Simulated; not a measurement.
For tetragonal perovskite KNbO3 (high-temperature phase), LDA (PAW) gives:

- lattice constant a = 3.943 Å
- c axis length = 3.995 Å
- bulk modulus B0 = 170 GPa
- cohesive energy = 7.07 eV/atom
- band gap = 1.58 eV

Q: What does r²SCAN (PAW) give for the same quantities?

A: 
- lattice constant a: 3.975 Å (increases by 0.8 %)
- lattice parameter c: 4.111 Å (increases by 2.9 %)
- bulk modulus: 117 GPa (falls by 31 %)
- cohesive energy: 5.94 eV/atom (decreases by 1.13 eV/atom)
- band gap: 2.01 eV (rises by 0.43 eV)

Changes are worked out from the printed values.

Unless a cell is named, each level is at its own relaxed cell (LDA 12.42, r²SCAN 12.99 Å³/atom).

Spin–orbit coupling is included only where a level's name says +SOC; with heavier elements it mostly lowers gaps and can invert bands. Density-functional gaps are differences of (generalised) Kohn–Sham levels.

Caveats: the bulk modulus is −V dP/dV from two relaxed cells at ±2 % in volume (LDA, r²SCAN); the relaxation could not lower the start's symmetry, so the cell can be a saddle point above a distorted one (LDA, r²SCAN). The program's density-functional and Hartree–Fock values are scalar-relativistic unless marked +SOC, with PAW data made under PBE.
